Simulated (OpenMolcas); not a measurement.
**S2O (Disulfur monoxide): a chain of runs**

We compute the energy (UHF/STO-3G), then a single-point energy (CASSCF(4,4)/STO-3G), then the energy (CASPT2(4,4)/STO-3G), then a single-point energy (SC-NEVPT2(4,4)/STO-3G), then a single-point energy (MRCI(4,4)/STO-3G) of S2O (Disulfur monoxide). 

The results are computed with OpenMolcas 26.06.

5 further runs of the same task are left out: 5 that didn't finish.

## Step 1: The molecule

S2O has 3 atoms, charge 0, and is taken as a singlet. SMILES: `O=S=S`. The O1–S2 distance was set to 2.897 Å, away from the relaxed value. At this shape a bond of the SMILES string is far longer than usual.

Bond lengths: S2–S3 1.909 Å. A long bond or contact: O1–S2 2.897 Å.

## Step 2: A single-point energy at UHF/STO-3G (run 1)

Input file step1.input:

```
* OS2 Hartree-Fock

&GATEWAY
 BASLIB
 $CurrDir
 COORD
 3
 angstrom
 O        0.303273       2.601472       0.806934
 S        0.559470      -0.210460       0.159300
 S       -0.990830      -0.985060      -0.642420
 BASIS
 STO-3G
 GROUP
 NoSym

&SEWARD

&SCF
 UHF
 SCRAMBLE
 0.25
 PRORBITALS
 1 1
```

The basis set STO-3G is read from a file made from the Basis Set Exchange's data (not shown).

Started as:

```console
$ export MOLCAS_MEM=1860
$ pymolcas step1.input > step1.log
```

Standard output:

```text
--- Start Module: gateway ---
[...]
--- Stop Module: gateway /rc=_RC_ALL_IS_WELL_ ---
--- Start Module: seward ---
[...]
      Basis functions           23
--- Stop Module: seward /rc=_RC_ALL_IS_WELL_ ---
--- Start Module: scf ---
[...]
       Convergence after  67 Iterations
[...]
::    Total SCF energy                               -860.0570412396
[...]
      Total spin, S                                     0.9972293886
[...]
      Total electronic charge=   40.000000
      Total            charge=   -0.000000
[...]
      Dipole Moment (debye):
      Origin of the operator (angstrom)=   -0.1118    0.0424   -0.0318
                   X= -2.1013E-02               Y= -5.3645E-02               Z= -2.3157E-02           Total=  6.2094E-02
      Quadrupole Moment (debye*angstrom):
[...]
--- Stop Module: scf /rc=_RC_ALL_IS_WELL_ ---
[...]
```

Wall time 3 s (1 thread of Intel Xeon Platinum 8488C (Sapphire Rapids), shared host); peak memory 0.37 GiB.

## Step 3: A single-point energy at CASSCF(4,4)/STO-3G (run 2)

Input file step2.inp:

```
&GATEWAY
BasLib
$CurrDir
Coord
3
angstrom
O        0.303273       2.601472       0.806934
S        0.559470      -0.210460       0.159300
S       -0.990830      -0.985060      -0.642420
Basis
STO-3G
Group
NoSym
&SEWARD
&RASSCF
FileOrb
$CurrDir/step1.UnaOrb
Spin
1
Nactel
4 0 0
Inactive
18
Ras2
4
OrbListing
Nothing
OrbAppear
Compact
```

The basis set STO-3G is read from a file made from the Basis Set Exchange's data (not shown).

Started as:

```console
$ export MOLCAS_MEM=1860
$ pymolcas step2.inp > step2.log
```

Standard output:

```text
--- Start Module: gateway ---
[...]
--- Stop Module: gateway /rc=_RC_ALL_IS_WELL_ ---
--- Start Module: seward ---
[...]
      Basis functions           23
--- Stop Module: seward /rc=_RC_ALL_IS_WELL_ ---
--- Start Module: rasscf ---
[...]
      Number of active orbitals                  4
[...]
      Spin quantum number                      0.0
[...]
      Active orbitals                            4
[...]
      Number of CSFs                            20
[...]
      Number of root(s) required                 1
[...]
      Convergence after 28 iterations
[...]
      printout of CI-coefficients larger than  0.05 for root  1
      energy=    -860.128419
      conf/sym  1111     Coeff  Weight
             1  2200   0.47932 0.22975
             6  2020  -0.47107 0.22191
            10  udud   0.42067 0.17696
            14  0202  -0.39836 0.15869
            15  uudd  -0.24176 0.05845
            20  0022   0.39273 0.15424
      Natural orbitals and occupation numbers for root  1
      sym 1:   1.138731   1.012299   0.987701   0.861269
      ************************************************************************************************************************
      *                                                    Final results                                                     *
[...]
::    RASSCF root number  1 Total energy:   -860.12841917
[...]
      Total electronic charge=   40.000000
      Total            charge=   -0.000000
[...]
      Dipole Moment (debye):
      Origin of the operator (angstrom)=   -0.1118    0.0424   -0.0318
                   X= -2.0829E-02               Y= -2.9510E-02               Z= -1.7170E-02           Total=  3.9994E-02
      Quadrupole Moment (debye*angstrom):
[...]
--- Stop Module: rasscf /rc=_RC_ALL_IS_WELL_ ---
[...]
```

It took 2.1 s on 1 thread of Intel Xeon Platinum 8488C (Sapphire Rapids), shared host; peak memory 0.37 GiB.

## Step 4: The energy at CASPT2(4,4)/STO-3G (run 3)

Input file step3.inp:

```
>>> EXPORT MOLCAS_PRINT=2

&GATEWAY
  BasLib=$CurrDir
  Coord
  3
  angstrom
  O        0.303273       2.601472       0.806934
  S        0.559470      -0.210460       0.159300
  S       -0.990830      -0.985060      -0.642420
  Basis=STO-3G
  Group=NoSym

&SEWARD

&RASSCF
  FileOrb=$CurrDir/step2.RasOrb
  Spin=1
  Nactel=4 0 0
  Inactive=18
  Ras2=4
  OrbListing=Nothing
  OrbAppear=Compact

&CASPT2
  Imaginary=0.1
  Frozen=11
```

The basis set STO-3G is read from a file made from the Basis Set Exchange's data (not shown).

Started as:

```console
$ export MOLCAS_MEM=1860
$ pymolcas step3.inp > step3.log
```

Standard output:

```text
--- Start Module: gateway ---

                                              &GATEWAY

                       available to each process: 1.9 GB of memory, 1 thread

 Basis Set     1 Label: O.STO-3G
 Basis set is read from library:.
 basistype.tbl is not found

 Basis Set     2 Label: S.STO-3G
 Basis set is read from library:.
 basistype.tbl is not found

++    Symmetry information:
      ---------------------

                    Character Table for C1

[... 199 lines left out ...]
      Note: transformation to natural orbitals
[... 12 lines left out ...]
      Natural orbitals and occupation numbers for root  1
[... 20 lines left out ...]
      Final state energy(ies):
[... 45 lines left out ...]
      Natural orbitals for root   1 are written to the RASORB.1 file
[... 71 lines left out ...]
 Compute H0 matrices for state    1
[... 4 lines left out ...]
********************************************************************************
  CASPT2 EQUATION SOLUTION
--------------------------------------------------------------------------------
 Invalid disk address                    -8
 I/O error in DaFile_checkarg
 Unit =                    45

--- Stop Module: caspt2 /rc=-6 ---

.########################.
.# Non-zero return code #.
.########################.

    Timing: Wall=1.48 User=1.13 System=0.28
```

Wall time 1.7 s (1 thread of Intel Xeon Platinum 8488C (Sapphire Rapids), shared host); peak memory 0.37 GiB.

The run ended with an error.

## Step 5: The energy at SC-NEVPT2(4,4)/STO-3G (run 4)

Input file step4.inp:

```
* OS2 NEVPT2
>>> EXPORT MOLCAS_PRINT=2

&GATEWAY
 BasLib=$CurrDir
 Coord
 3
 angstrom
 O        0.303273       2.601472       0.806934
 S        0.559470      -0.210460       0.159300
 S       -0.990830      -0.985060      -0.642420
 Basis=STO-3G
 Group=NoSym

&SEWARD

&RASSCF
 FileOrb=$CurrDir/step2.RasOrb
 Spin=1
 Nactel=4 0 0
 Inactive=18
 Ras2=4
 OrbListing=Nothing
 OrbAppear=Compact

&CASPT2
 SC-NEVPT2
 Frozen=11
```

The basis set STO-3G is read from a file made from the Basis Set Exchange's data (not shown).

Started as:

```console
$ export MOLCAS_MEM=1860
$ pymolcas step4.inp > step4.log
```

Standard output:

```text
--- Start Module: gateway ---
[...]
--- Stop Module: gateway /rc=_RC_ALL_IS_WELL_ ---
[...]
      Basis functions           23
[...]
      Number of active orbitals                  4
[...]
      Spin quantum number                      0.0
[...]
      Active orbitals                            4
[...]
      Number of CSFs                            20
[...]
      Number of root(s) required                 1
[...]
      Convergence after  4 iterations
[...]
      printout of CI-coefficients larger than  0.05 for root  1
      energy=    -860.128419
      conf/sym  1111     Coeff  Weight
             1  2200   0.47932 0.22975
             6  2020  -0.47107 0.22191
            10  udud   0.42067 0.17696
            14  0202  -0.39836 0.15869
            15  uudd  -0.24176 0.05845
            20  0022   0.39273 0.15424
      Natural orbitals and occupation numbers for root  1
      sym 1:   1.138730   1.012299   0.987701   0.861270
      ************************************************************************************************************************
      *                                                    Final results                                                     *
[...]
::    RASSCF root number  1 Total energy:   -860.12841919
[...]
      Total electronic charge=   40.000000
      Total            charge=   -0.000000
[...]
      Dipole Moment (debye):
      Origin of the operator (angstrom)=   -0.1118    0.0424   -0.0318
                   X= -2.0708E-02               Y= -2.9414E-02               Z= -1.7106E-02           Total=  3.9833E-02
      Quadrupole Moment (debye*angstrom):
[...]
      E2 (Variational):          -0.0370779745
[...]
      E2 (Variational):          -0.0370712871
      Total energy:            -860.1654904728
[...]
      Reference weight:           0.97523
[...]
::    SC-NEVPT2 Root  1     Total energy:   -860.16549047
[...]
```

It took 1.7 s on 1 thread of Intel Xeon Platinum 8488C (Sapphire Rapids), shared host; peak memory 0.37 GiB.

## Step 6: The energy at MRCI(4,4)/STO-3G (run 5)

Input file step5.inp:

```
* OS2 MRCI

&GATEWAY
 BasLib
 $CurrDir
 Coord
 3
 angstrom
 O        0.303273       2.601472       0.806934
 S        0.559470      -0.210460       0.159300
 S       -0.990830      -0.985060      -0.642420
 Basis
 STO-3G
 Group
 NoSym

&SEWARD

&RASSCF
 FileOrb
 $CurrDir/step2.RasOrb
 Spin
 1
 Nactel
 4 0 0
 Inactive
 18
 Ras2
 4
 OrbListing
 Nothing
 OrbAppear
 Compact

&MOTRA
 LumOrb
 Frozen
 11

&GUGA
 Electrons
 18
 Spin
 1
 Inactive
 7
 Active
 4
 CIAll
 1

&MRCI
 SDCI
```

The basis set STO-3G is read from a file made from the Basis Set Exchange's data (not shown).

Started as:

```console
$ export MOLCAS_MEM=1860
$ pymolcas step5.inp > step5.log
```

Standard output:

```text
--- Start Module: gateway ---
[...]
      Basis functions           23
[...]
      Number of active orbitals                  4
[...]
      Spin quantum number                      0.0
[...]
      Active orbitals                            4
[...]
      Number of CSFs                            20
[...]
      Number of root(s) required                 1
[...]
      Convergence after  4 iterations
[...]
      printout of CI-coefficients larger than  0.05 for root  1
      energy=    -860.128419
      conf/sym  1111     Coeff  Weight
             1  2200   0.47932 0.22975
             6  2020  -0.47107 0.22191
            10  udud   0.42067 0.17696
            14  0202  -0.39836 0.15869
            15  uudd  -0.24176 0.05845
            20  0022   0.39273 0.15424
      Natural orbitals and occupation numbers for root  1
      sym 1:   1.138730   1.012299   0.987701   0.861270
      ************************************************************************************************************************
      *                                                    Final results                                                     *
[...]
::    RASSCF root number  1 Total energy:   -860.12841919
[...]
      Dipole Moment (debye):
      Origin of the operator (angstrom)=   -0.1118    0.0424   -0.0318
                   X= -2.0708E-02               Y= -2.9414E-02               Z= -1.7106E-02           Total=  3.9833E-02
      Quadrupole Moment (debye*angstrom):
[...]
--- Start Module: guga ---
[...]
       (But an ACPF correction will be computed)
       USE THE DEFAULT ACPF G-VALUE GFAC=  0.11111111111111110
[...]
                      CI ENERGY:  -860.19174858
[...]
                ACPF CORRECTION:    -0.01268123
[...]
     ACPF CORRECTION:     -0.01268123
[...]
  CI State   1     Total energy:   -860.19174858     QDav:     -0.01463264     QACPF:     -0.01268123
[...]
```

Wall time 3.3 s (1 thread of Intel Xeon Platinum 8488C (Sapphire Rapids), shared host); peak memory 0.37 GiB.

## Step 7: Results

| quantity | value |
| --- | --- |
| run 1, UHF/STO-3G: total energy | -860.05704 Eh |
| run 1, UHF/STO-3G: dipole moment | 0.06 D |
| run 1, UHF/STO-3G: HOMO energy | -6.25 eV |
| run 1, UHF/STO-3G: LUMO energy | 4.40 eV |
| run 1, UHF/STO-3G: HOMO–LUMO gap | 10.65 eV |
| run 1, UHF/STO-3G: ⟨S²⟩ | 1.992 |
| run 2, CASSCF(4,4)/STO-3G: total energy | -860.12842 Eh |
| run 2, CASSCF(4,4)/STO-3G: dipole moment (CASSCF density) | 0.04 D |
| run 4, SC-NEVPT2(4,4)/STO-3G: total energy | -860.16549 Eh |
| run 4, SC-NEVPT2(4,4)/STO-3G: dipole moment (CASSCF density) | 0.04 D |
| run 5, MRCI(4,4)/STO-3G: total energy | -860.19175 Eh |
| run 5, MRCI(4,4)/STO-3G: dipole moment (CASSCF density) | 0.04 D |
| run 3, CASPT2(4,4)/STO-3G | no result (crashed) |

In words: ⟨S²⟩ (run 1, UHF/STO-3G) is 1.99 where a pure singlet has 0.00: the reference is spin-contaminated. The run (run 1, UHF/STO-3G) may have ended on a state above the lowest. 1 of the 5 runs did not end normally.
